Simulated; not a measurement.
Job for the program: RO-CCSD(T)/cc-pV(D+d)Z on Si2, 2S+1 = 3, a point of a bond scan (R = 2.268 Å). Files ending in .json are basis or fitting sets from the Basis Set Exchange.

Input:
```yaml
crystal:
  periodic: [false, false, false]
  atoms:
    - {symbol: Si, position_ang: [-0.00000000, -0.00000000, -1.13385520]}
    - {symbol: Si, position_ang: [0.00000000, 0.00000000, 1.13385520]}
basis:
  gaussian:
    orbitals: cc-pV_D+d_Z.json
    pivot_positions_ang: [[-0.00000000, -0.00000000, -1.13385520], [0.00000000, 0.00000000, 1.13385520]]
magnetization: {spin_polarized: false, initial_magnetization: 2}
correlation: {method: ccsd_t, electrons: outside_noble_gas}
scf: {omitted_lower_state_checks: [cluster_reference]}
output: {orbitals: {seedname: ./end}}
```

### Question
Give the final energy of this run.

### Answer
-577.9320 hartree (reference determinant -577.7591, T1 diagnostic 0.021).
